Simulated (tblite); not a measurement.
Species: C₄H₅S (doublet state).
Numbering: `[CH3:1]/[CH:2]=[C:3]\[CH:4]=[S:5]` (hydrogens: H6, H7, H8 on C1; H9 on C2; H10 on C4)

Computed geometry: GFN2-xTB, gas phase. This method treats the open shell by occupation alone, without spin polarisation.

(1) Give the optimised bond lengths and angles.

## Answers

(1) 
```tsv
bond	length (pm)
C1–C2	150.0
C2=C3	129.3
C3–C4	131.4
C4=S5	172.2
C1–H6, C1–H7, C1–H8	108.8
C2–H9	108.5
C4–H10	108.3
```

Bonds in one row agree within 1 pm and their mean is given. A selection of angles:
```tsv
angle	degrees
C2–C1–H6	109.5
C2–C1–H8	110.9
H6–C1–H7	108.1
H6–C1–H8	109.1
C1–C2–C3	125.0
C1–C2–H9	115.5
C3–C2–H9	119.5
C2–C3–C4	177.0
C3–C4–S5	123.0
C3–C4–H10	121.7
S5–C4–H10	115.4
```

The C–C distances run from 1.293 Å (C2=C3, drawn double) to 1.500 Å (C1–C2, drawn single), a spread of 0.207 Å. C4 (carbon bonded to C, S and H) is planar (angles 123.0°, 121.7° and 115.4°, sum 360.0°, 0.00 Å off the plane of its three neighbours). C2 (carbon bonded to 2 C and H) is planar (angles 125.0°, 119.5° and 115.5°, sum 360.0°, 0.01 Å off the plane of its three neighbours).

Point group: C1 (no symmetry element, even within 0.4 Å). Its GFN2-xTB frequencies are all real (lowest 100 cm⁻¹).

Wall time of the runs with 10 atoms in the input: GFN2-xTB harmonic vibrations run, 0.2 s; GFN2-xTB geometry optimisation, 0.37 s. They ran on one thread of Arm Neoverse V1. This isn't a like-for-like benchmark. The hosts were shared with other jobs, which can slow a run.
